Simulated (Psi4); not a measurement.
**revPBE/def2-TZVP run of CH3AlO (Al(CO)H3)**

What is the vertical singlet–triplet gap of CH3AlO (Al(CO)H3) at revPBE/def2-TZVP? 

The calculation is run with Psi4 1.11.

1 further run of the same task is left out (set aside as unsound or not needed).

## 1. Starting point

CH3AlO has 6 atoms, charge 0, and is taken as a singlet. SMILES: `[H][Al]([H])([H])<-[C-]#[O+]`. The shape comes from GFN2-xTB, which is rough for such elements, and wasn't checked as a minimum.

Bond lengths: Al1–C2 2.094 Å, C2–O3 1.126 Å, Al1–H4 1.577 Å, Al1–H5 1.545 Å, Al1–H6 1.577 Å. Angles: Al1–C2–O3 141.2°, C2–Al1–H4 78.4°, C2–Al1–H5 133.6°, C2–Al1–H6 78.3°, H4–Al1–H5 118.1°, H4–Al1–H6 119.8°, H5–Al1–H6 118.1°.

## 2. Energy and forces at revPBE/def2-TZVP

Contents of ch3alo.json:

```json
{
 "schema_name": "qcschema_input",
 "schema_version": 1,
 "molecule": {
  "schema_name": "qcschema_molecule",
  "schema_version": 2,
  "symbols": ["Al", "C", "O", "H", "H", "H"],
  "geometry": [-0.37701926, -0.02364047, -1.4469066, 0.33788303, 0.85880493, 2.34293914, 1.10101113, -0.00640617, 4.12975078, 2.5792116, -0.36621003, -1.30016937, -1.47837054, 1.48334052, -3.69169337, -2.16271596, -1.94590768, -0.03392058],
  "molecular_charge": 0,
  "molecular_multiplicity": 1,
  "fix_symmetry": "c1"
 },
 "driver": "gradient",
 "model": {
  "method": "revpbe",
  "basis": "def2-TZVP"
 },
 "keywords": {
  "puream": true,
  "e_convergence": 1e-09,
  "d_convergence": 1e-08,
  "scf_type": "pk",
  "dft_radial_points": 99,
  "dft_spherical_points": 590,
  "scf_properties": ["MAYER_INDICES", "LOWDIN_CHARGES", "QUADRUPOLE"]
 }
}
```

On the command line:

```console
$ psi4 --qcschema ch3alo.json -n 1 --memory 1600MB
```

stdout:

```text
[...]
  Running in c1 symmetry.
[...]
  Nuclear repulsion =   81.517240354628356
[...]
  Multiplicity = 1
[...]
  Nalpha       = 15
  Nbeta        = 15
[...]
    Number of basis functions: 117
[...]
   @RKS iter   1:  -357.36565696294014   -4.47135e-01   4.25186e-03 ADIIS/DIIS
[...]
   @RKS iter  11:  -357.48312231254687   -5.68434e-12   3.89781e-09 DIIS
[...]
    Orbital Energies [Eh]
    ---------------------
    Doubly Occupied:
       1A    -55.365042     2A    -18.884509     3A    -10.036072
       4A     -3.917750     5A     -2.519529     6A     -2.511866
       7A     -2.511426     8A     -1.098539     9A     -0.545636
      10A     -0.468533    11A     -0.454871    12A     -0.433218
      13A     -0.328719    14A     -0.271029    15A     -0.257047
[...]
  @RKS Final Energy:  -357.48312231254687
   => Energetics <=
    Nuclear Repulsion Energy =             81.5172403546283562
    One-Electron Energy =                -654.6796249973217527
    Two-Electron Energy =                 249.2857185733657559
    DFT Exchange-Correlation Energy =     -33.6064562432192915
    Empirical Dispersion Energy =           0.0000000000000000
    VV10 Nonlocal Energy =                  0.0000000000000000
    Total Energy =                       -357.4831223125468682
[...]
 Multipole Moments:
 ------------------------------------------------------------------------------------
     Multipole            Electronic (a.u.)      Nuclear  (a.u.)        Total (a.u.)
 ------------------------------------------------------------------------------------
 L = 1.  Multiply by 2.5417464519 to convert [e a0] to [Debye]
 Dipole X            :          0.5522467           -0.5186576            0.0335891
 Dipole Y            :          0.8000317           -0.5500844            0.2499474
 Dipole Z            :          3.0749319           -2.6358589            0.4390730
 Magnitude           :                                                    0.5063467
 L = 2.  Multiply by 1.3450342976 to convert [e a0^2] to [Debye ang]
 Quadrupole XX       :        -45.7756052           24.9635807          -20.8120245
 Quadrupole XY       :         -2.3520280            2.2369630           -0.1150649
[...]
  -Total Gradient:
     Atom            X                  Y                   Z
    ------   -----------------  -----------------  -----------------
       1        0.000314206109     0.002522357658     0.004232349393
       2        0.012617709560    -0.015102813727     0.028565709996
       3       -0.013872864180     0.009745418654    -0.039940397252
       4       -0.009624380069     0.005119913612     0.001736188049
       5        0.006021007812    -0.012115750399     0.007411027951
       6        0.004543386714     0.009830962569    -0.002008276990
[...]
```

The result, in JSON:

```text
{
 "driver": "gradient",
 "model": {
  "method": "revpbe",
  "basis": "def2-TZVP"
 },
 "success": true,
 "return_result": [0.00031420610892686496, 0.0025223576576141617, 0.004232349392529304, 0.012617709560458379, -0.015102813726957653, 0.028565709996066113, -0.013872864179544364, 0.009745418653894389, -0.03994039725229315, -0.009624380068556981, 0.005119913611924955, 0.0017361880486957285, 0.006021007812362186, -0.012115750398640858, 0.007411027951331375, 0.004543386713515313, 0.009830962569434096, -0.002008276990020992],
 "properties": {
  "calcinfo_nbasis": 117,
  "calcinfo_nmo": 117,
  "calcinfo_nalpha": 15,
  "calcinfo_nbeta": 15,
  "calcinfo_natom": 6,
  "nuclear_repulsion_energy": 81.51724035462836,
  "return_energy": -357.48312231254687,
  "return_gradient": [0.00031420610892686496, 0.0025223576576141617, 0.004232349392529304, 0.012617709560458379, -0.015102813726957653, 0.028565709996066113, -0.013872864179544364, 0.009745418653894389, -0.03994039725229315, -0.009624380068556981, 0.005119913611924955, 0.0017361880486957285, 0.006021007812362186, -0.012115750398640858, 0.007411027951331375, 0.004543386713515313, 0.009830962569434096, -0.002008276990020992],
  "scf_one_electron_energy": -654.6796249973218,
  "scf_two_electron_energy": 249.28571857336576,
  "scf_xc_energy": -33.60645624321929,
  "scf_dipole_moment": [0.03358905935298395, 0.2499473521403307, 0.439072983185508],
  "scf_total_energy": -357.48312231254687,
  "scf_total_gradient": [0.00031420610892686496, 0.0025223576576141617, 0.004232349392529304, 0.012617709560458379, -0.015102813726957653, 0.028565709996066113, -0.013872864179544364, 0.009745418653894389, -0.03994039725229315, -0.009624380068556981, 0.005119913611924955, 0.0017361880486957285, 0.006021007812362186, -0.012115750398640858, 0.007411027951331375, 0.004543386713515313, 0.009830962569434096, -0.002008276990020992],
  "scf_iterations": 11
 }
}
```

Run time: 20 s. Hardware: 1 thread of Intel Xeon 6975P-C (Granite Rapids), shared host; peak memory 0.71 GiB.

## 3. The triplet: a single-point energy at U-revPBE/def2-TZVP

Contents of run.py:

```python
import psi4

psi4.set_memory(1600000000)
psi4.set_num_threads(1)
psi4.set_output_file('run.log', False)

mol = psi4.geometry("""
0 3
Al    -0.37701926    -0.02364047    -1.44690660
C      0.33788303     0.85880493     2.34293914
O      1.10101113    -0.00640617     4.12975078
H      2.57921160    -0.36621003    -1.30016937
H     -1.47837054     1.48334052    -3.69169337
H     -2.16271596    -1.94590768    -0.03392058
units bohr
symmetry c1
no_reorient
no_com
""")

options = {'basis': 'def2-TZVP', 'reference': 'uks', 'puream': True, 'e_convergence': 1e-09, 'd_convergence': 1e-08, 'scf_type': 'pk', 'dft_radial_points': 99, 'dft_spherical_points': 590, 'maxiter': 200}
psi4.set_options(options)

e, wfn = psi4.energy("REVPBE", return_wfn=True)
psi4.oeprop(wfn, "QUADRUPOLE", "LOWDIN_CHARGES", "WIBERG_LOWDIN_INDICES")
print(f'total energy {e:.8f} hartree = {e * 27.211386:.5f} eV')
```

On the command line:

```console
$ python run.py
```

run.log:

```text
[...]
  Running in c1 symmetry.
[...]
  Nuclear repulsion =   81.517240354628356
[...]
  Multiplicity = 3
[...]
  Nalpha       = 16
  Nbeta        = 14
[...]
    Number of basis functions: 117
[...]
   @UKS iter   1:  -357.08691229878048   -1.68390e-01   5.80573e-03 ADIIS/DIIS
[...]
   @UKS iter  17:  -357.31309863429402   -5.85487e-12   9.26923e-09 DIIS
[...]
   @S^2 Observed:                2.005878158E+00
[...]
    Orbital Energies [Eh]
    ---------------------
    Alpha Occupied:
       1A    -55.401866     2A    -18.802879     3A     -9.961716
       4A     -3.954276     5A     -2.555808     6A     -2.549062
       7A     -2.548296     8A     -1.029109     9A     -0.507542
      10A     -0.440911    11A     -0.397287    12A     -0.392993
      13A     -0.357771    14A     -0.320351    15A     -0.307037
      16A     -0.087985
    Alpha Virtual:
      17A     -0.064069    18A     -0.058775    19A     -0.000834
      20A      0.005534    21A      0.038875    22A      0.079411
      23A      0.104455    24A      0.120040    25A      0.127062
[...]
  @UKS Final Energy:  -357.31309863429402
   => Energetics <=
    Nuclear Repulsion Energy =             81.5172403546283562
    One-Electron Energy =                -654.8985492473682370
    Two-Electron Energy =                 249.6813704674863743
    DFT Exchange-Correlation Energy =     -33.6131602090405366
    Empirical Dispersion Energy =           0.0000000000000000
    VV10 Nonlocal Energy =                  0.0000000000000000
    Total Energy =                       -357.3130986342940218
[...]
 Multipole Moments:
 ------------------------------------------------------------------------------------
     Multipole            Electronic (a.u.)      Nuclear  (a.u.)        Total (a.u.)
 ------------------------------------------------------------------------------------
 L = 1.  Multiply by 2.5417464519 to convert [e a0] to [Debye]
 Dipole X            :         -5.1122810            4.8722619           -0.2400191
 Dipole Y            :         -3.9557110            3.9654769            0.0097660
 Dipole Z            :        -24.1465636           23.2600720           -0.8864917
 Magnitude           :                                                    0.9184618
 L = 2.  Multiply by 1.3450342976 to convert [e a0^2] to [Debye ang]
 Quadrupole XX       :        -45.1149610           25.7459118          -19.3690492
 Quadrupole XY       :         -2.9877844            2.8714809           -0.1163035
[...]
```

The script printed:

```text
total energy -357.31309863 hartree = -9722.98465 eV
```

Run time: 26 s. Hardware: 1 thread of Intel Xeon 6975P-C (Granite Rapids), shared host; peak memory 0.71 GiB.

## 4. What came out

At revPBE/def2-TZVP:

| quantity | value |
| --- | --- |
| singlet: total energy | -357.48312 Eh |
| singlet: dipole moment | 1.29 D |
| singlet: HOMO energy | -6.99 eV |
| singlet: LUMO energy | -2.96 eV |
| singlet: HOMO–LUMO gap | 4.04 eV |
| singlet: largest force on an atom | 2.231 eV/Å |
| triplet: total energy | -357.31310 Eh |
| triplet: dipole moment | 2.33 D |
| triplet: HOMO energy (highest over α and β) | -2.39 eV |
| triplet: ⟨S²⟩ | 2.006 |
| vertical energy of the triplet above the singlet | 4.627 eV |

In words: At this shape the triplet lies 4.63 eV (446 kJ/mol) above the singlet. The largest force (singlet) is 2.23 eV/Å: the shape isn't a stationary point for this species at this level.
